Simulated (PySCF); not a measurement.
# TPSS/def2-SVPD run of C2H3N (isocyanomethane)

What is the vertical ionisation energy of C2H3N (isocyanomethane) at TPSS/def2-SVPD? 

Program for the calculation: PySCF 2.14.0.

2 further runs of the same task are left out: 1 that didn't finish, 1 set aside as unsound or not needed.

### Step 1. The system as given

C2H3N has 6 atoms, charge 0, and is taken as a singlet. SMILES: `[C-]#[N+]C`. Geometry: relaxed at GFN2-xTB.

Bond lengths: C1–N2 1.161 Å, N2–C3 1.396 Å, C3–H4 1.091 Å, C3–H5 1.091 Å, C3–H6 1.091 Å. Angles: C1–N2–C3 179.8°, N2–C3–H4 109.4°, N2–C3–H5 109.5°, N2–C3–H6 109.4°, H4–C3–H5 109.5°, H4–C3–H6 109.5°, H5–C3–H6 109.5°.

### Step 2. A single-point energy at TPSS/def2-SVPD

job.py reads:

```python
# isocyanomethane
from pyscf import gto, dft

mol = gto.M(
    atom='''
C        0.795140      -1.710370       0.877810
N        0.349100      -0.756470       0.387710
C       -0.182290       0.392490      -0.201380
H       -1.130340       0.148150      -0.683830
H        0.517240       0.775730      -0.946310
H       -0.348860       1.150470       0.566000
''',
    max_memory=1860,
    spin=0,
    basis='def2-svpd',
    verbose=3,
)

mf = dft.RKS(mol, xc='tpss')
mf.grids.level = 5
mf.conv_tol = 1e-10
mf.kernel()
if not mf.converged:
    mf = mf.newton().run(mf.mo_coeff, mf.mo_occ)

etot = mf.e_tot
print('Final energy', etot)
```

Command:

```bash
$ OMP_NUM_THREADS=1 python job.py
```

The program printed:

```text
converged SCF energy = -132.647816180442
Final energy -132.64781618044154
```

Run time: 21 s. Hardware: 1 thread of Arm Neoverse V1, shared host; peak memory 0.44 GiB.

### Step 3. The doublet cation at the same level

geometry.xyz reads:

```xyz
6
C2H3N
C      0.795140    -1.710370     0.877810
N      0.349100    -0.756470     0.387710
C     -0.182290     0.392490    -0.201380
H     -1.130340     0.148150    -0.683830
H      0.517240     0.775730    -0.946310
H     -0.348860     1.150470     0.566000
```

job.py reads:

```python
from pyscf import gto, dft

system = gto.M(
    atom='geometry.xyz',
    basis='def2-svpd',
    max_memory=1860,
    spin=1,
    charge=1,
    verbose=4,
)

mf = dft.UKS(system)
mf.xc = 'tpss'
mf.grids.level = 5
mf.conv_tol = 1e-10
mf.kernel()
if not mf.converged:
    mf = mf.newton().run(mf.mo_coeff, mf.mo_occ)

etot = mf.e_tot
print('E(%s) = %.9f' % ('TPSS', etot))
```

Command:

```bash
$ OMP_NUM_THREADS=1 python job.py
```

The program printed:

```text
PySCF version 2.14.0

[INPUT] num. atoms = 6
[INPUT] num. electrons = 21
[INPUT] charge = 1
[INPUT] spin (= nelec alpha-beta = 2S) = 1
[INPUT] symmetry False subgroup None
[INPUT] Mole.unit = angstrom
[INPUT] Symbol           X                Y                Z      unit          X                Y                Z       unit  Magmom
[INPUT]  1 C      0.795140000000  -1.710370000000   0.877810000000 AA    1.502596830687  -3.232130871672   1.658820489404 Bohr   0.0
[INPUT]  2 N      0.349100000000  -0.756470000000   0.387710000000 AA    0.659703390086  -1.429521121450   0.732665715755 Bohr   0.0
[INPUT]  3 C     -0.182290000000   0.392490000000  -0.201380000000 AA   -0.344478175247   0.741698606631  -0.380553046965 Bohr   0.0
[INPUT]  4 H     -1.130340000000   0.148150000000  -0.683830000000 AA   -2.136033027641   0.279962925354  -1.292251415761 Bohr   0.0
[INPUT]  5 H      0.517240000000   0.775730000000  -0.946310000000 AA    0.977441940670   1.465917246609  -1.788266728937 Bohr   0.0
[INPUT]  6 H     -0.348860000000   1.150470000000   0.566000000000 AA   -0.659249855816   2.174073214528   1.069584986504 Bohr   0.0

nuclear repulsion = 60.6462682192202
number of shells = 36
number of NR pGTOs = 120
number of NR cGTOs = 84
basis = def2-svpd
ecp = {}

[... 38 lines left out ...]
WARN: beta  nocc = 10  HOMO -0.573341256865017 >= LUMO -0.573313354618353
[... 1 line left out ...]
WARN: HOMO -0.573341256865017 >= LUMO -0.573313354618353
[... 50 lines left out ...]
converged SCF energy = -132.241589042885  <S^2> = 0.78641948  2S+1 = 2.0360938
E(TPSS) = -132.241589043
```

It took 56 s on 1 thread of Arm Neoverse V1, shared host; peak memory 0.47 GiB.

### Step 4. What came out

At TPSS/def2-SVPD:

```
                                          quantity          value
                       singlet C2H3N: total energy  -132.64782 Eh
                      singlet C2H3N: dipole moment         3.93 D
                        singlet C2H3N: HOMO energy       -7.15 eV
                        singlet C2H3N: LUMO energy       -0.14 eV
                      singlet C2H3N: HOMO–LUMO gap        7.02 eV
                      doublet cation: total energy  -132.24159 Eh
doublet cation: HOMO energy (highest over α and β)      -15.86 eV
 doublet cation: LUMO energy (lowest over α and β)      -14.86 eV
                              doublet cation: ⟨S²⟩          0.786
vertical ionisation energy (to the doublet cation)      11.054 eV
```

In words: The vertical ionisation energy comes to 11.05 eV (1067 kJ/mol). −ε(HOMO) before ionisation, 7.15 eV, is 3.90 eV below this ionisation energy. Mulliken charges (singlet C2H3N) run from -0.48 on C1 to +0.68 on C3; in a basis this large or diffuse they mean little.
